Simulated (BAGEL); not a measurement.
# C2H2O (oxirene): HF/6-31G(d) (density fitting with cc-pvqz-jkfit, spherical functions)

What is the vertical ionisation energy of C2H2O (oxirene) at HF/6-31G* (density fitting with cc-pvqz-jkfit, spherical functions)? 

The calculation is run with BAGEL 1.2.2.

2 further runs of the same task are left out: 2 set aside as unsound or not needed.

## 1. The molecule

C2H2O: 5 atoms, total charge 0, spin state singlet. As SMILES, `C1=CO1`. Geometry: relaxed at PBE0-D4/def2-TZVP.

Bond lengths: C1–C2 1.260 Å, C1–O3 1.481 Å, C2–O3 1.480 Å, C1–H4 1.071 Å, C2–H5 1.071 Å. Angles: C1–C2–O3 64.8°, C2–C1–O3 64.8°, C1–O3–C2 50.4°, C1–C2–H5 162.0°, O3–C2–H5 133.2°, C2–C1–H4 162.0°, O3–C1–H4 133.2°.

## 2. A single-point energy at HF/6-31G(d) (density fitting with cc-pvqz-jkfit, spherical functions)

The input, input.json:

```json
{ "bagel" : [

{
  "title" : "molecule",
  "basis" : "6-31gs.json",
  "df_basis" : "cc-pvqz-jkfit",
  "angstrom" : true,
  "geometry" : [
    { "atom" : "C", "xyz" : [   -0.550820,   -0.179980,   -0.281690 ] },
    { "atom" : "C", "xyz" : [    0.460490,    0.413850,    0.178260 ] },
    { "atom" : "O", "xyz" : [    0.401180,   -1.038480,    0.459010 ] },
    { "atom" : "H", "xyz" : [   -1.479160,   -0.375050,   -0.779730 ] },
    { "atom" : "H", "xyz" : [    1.168330,    1.179640,    0.424140 ] }
  ]
},
{
  "title" : "hf"
},
{
  "title" : "print",
  "file" : "orbitals.molden",
  "orbitals" : true
}

]}
```

The basis set 6-31G* is read from a file made from the Basis Set Exchange's data (not shown).

Launch:

```sh
$ BAGEL_NUM_THREADS=1 BAGEL input.json > input.out
```

What it wrote:

```text
* using 1 threads per process

  ===============================================================
  ===============================================================

  *** Geometry ***

  { "atom" : "C", "xyz" : [     -1.040899,     -0.340113,     -0.532317 ] },
  { "atom" : "C", "xyz" : [      0.870200,      0.782063,      0.336863 ] },
  { "atom" : "O", "xyz" : [      0.758120,     -1.962443,      0.867403 ] },
  { "atom" : "H", "xyz" : [     -2.795207,     -0.708742,     -1.473476 ] },
  { "atom" : "H", "xyz" : [      2.207824,      2.229197,      0.801508 ] },

  Number of auxiliary basis functions:      420

  Since a DF basis is specified, we compute 2- and 3-index integrals:
    o Being stored without compression. Storage requirement is 0.007 GB

  Number of basis functions:       46
  Number of electrons      :       22

    * METHOD: MOLECULE                             0.12

  *** RHF ***

  === Nuclear Repulsion ===
    61.8887488122

      * DIIS with orbital gradients will be used.

  === RHF iteration (6-31gs.json) ===
      0       -151.42952659          0.03108859           0.02
      1       -151.51665090          0.02114027           0.02
      2       -151.58030841          0.00293273           0.02
      3       -151.58178463          0.00054522           0.02
      4       -151.58183520          0.00013304           0.02
      5       -151.58184029          0.00003068           0.02
      6       -151.58184068          0.00000708           0.02
      7       -151.58184070          0.00000228           0.02
      8       -151.58184071          0.00000100           0.02
      9       -151.58184071          0.00000032           0.02
     10       -151.58184071          0.00000008           0.02
     11       -151.58184071          0.00000003           0.02
     12       -151.58184071          0.00000001           0.02
    * SCF iteration converged.

    * Permanent dipole moment:
           (    0.374910,    -0.970640,     0.428960) a.u.

    * METHOD: HF                                   0.28

    * METHOD: PRINT                                0.00

  ===============================================================
```

Run time: 0.59 s. Hardware: 1 thread of Arm Neoverse V2, shared host; peak memory 0.084 GiB.

## 3. The doublet cation

The input, job.json:

```json
{ "bagel": [

{
  "title": "molecule",
  "basis": "6-31gs.json",
  "df_basis": "cc-pvqz-jkfit",
  "angstrom": "true",
  "geometry": [
    { "atom": "C", "xyz": [      -0.550820,      -0.179980,      -0.281690 ] },
    { "atom": "C", "xyz": [       0.460490,       0.413850,       0.178260 ] },
    { "atom": "O", "xyz": [       0.401180,      -1.038480,       0.459010 ] },
    { "atom": "H", "xyz": [      -1.479160,      -0.375050,      -0.779730 ] },
    { "atom": "H", "xyz": [       1.168330,       1.179640,       0.424140 ] }
  ]
},

{ "title": "uhf", "charge": 1, "nopen": 1 },

{ "title": "print", "file": "orbitals.molden", "orbitals": "true" }

]}
```

The basis set 6-31G* is read from a file made from the Basis Set Exchange's data (not shown).

Launch:

```sh
$ BAGEL_NUM_THREADS=1 BAGEL job.json > job.out
```

What it wrote:

```text
* using 1 threads per process

  ===============================================================
  ===============================================================

  *** Geometry ***

  { "atom" : "C", "xyz" : [     -1.040899,     -0.340113,     -0.532317 ] },
  { "atom" : "C", "xyz" : [      0.870200,      0.782063,      0.336863 ] },
  { "atom" : "O", "xyz" : [      0.758120,     -1.962443,      0.867403 ] },
  { "atom" : "H", "xyz" : [     -2.795207,     -0.708742,     -1.473476 ] },
  { "atom" : "H", "xyz" : [      2.207824,      2.229197,      0.801508 ] },

  Number of auxiliary basis functions:      420

  Since a DF basis is specified, we compute 2- and 3-index integrals:
    o Being stored without compression. Storage requirement is 0.007 GB

  Number of basis functions:       46
  Number of electrons      :       22

    * METHOD: MOLECULE                             0.12

  *** Open-shell HF ***

  === Nuclear Repulsion ===
    61.8887488122

      * DIIS with orbital gradients will be used.

  === UHF iteration (6-31gs.json) ===
      0       -151.16306162          0.05909633           0.03
      1       -151.21788443          0.05006998           0.03
      2       -151.23375561          0.04519733           0.04
      3       -151.30357365          0.00312481           0.03
      4       -151.30588336          0.00244172           0.03
      5       -151.30738749          0.00216757           0.04
      6       -151.31078152          0.00067403           0.03
      7       -151.31084231          0.00026415           0.03
      8       -151.31086350          0.00009346           0.04
      9       -151.31086718          0.00005592           0.03
     10       -151.31086888          0.00001100           0.03
     11       -151.31086925          0.00000271           0.04
     12       -151.31086938          0.00000195           0.03
     13       -151.31086946          0.00000111           0.04
     14       -151.31086950          0.00000038           0.04
     15       -151.31086951          0.00000013           0.03
     16       -151.31086951          0.00000009           0.03
     17       -151.31086951          0.00000005           0.04
     18       -151.31086951          0.00000003           0.03
     19       -151.31086951          0.00000002           0.04
     20       -151.31086951          0.00000002           0.04
     21       -151.31086951          0.00000001           0.03
     22       -151.31086951          0.00000001           0.04
    * SCF iteration converged.

    * S^2 (UHF) is 0.7662

    * Permanent dipole moment:
           (    0.360090,    -0.932149,     0.411983) a.u.

    * METHOD: UHF                                  0.85

    * METHOD: PRINT                                0.00

  ===============================================================
```

Run time: 1.1 s. Hardware: 1 thread of Arm Neoverse V2, shared host; peak memory 0.084 GiB.

## 4. What came out

At HF/6-31G* (density fitting with cc-pvqz-jkfit, spherical functions):

| quantity | value |
| --- | --- |
| singlet C2H2O: total energy | -151.58184 Eh |
| singlet C2H2O: dipole moment | 2.86 D |
| singlet C2H2O: HOMO energy | -8.99 eV |
| singlet C2H2O: LUMO energy | 4.38 eV |
| singlet C2H2O: HOMO–LUMO gap | 13.37 eV |
| doublet cation: total energy | -151.31087 Eh |
| doublet cation: ⟨S²⟩ | 0.766 |
| vertical ionisation energy (to the doublet cation) | 7.374 eV |

The vertical ionisation energy comes to 7.37 eV (170 kcal/mol). −ε(HOMO) before ionisation, 8.99 eV, is 1.62 eV above this ionisation energy.
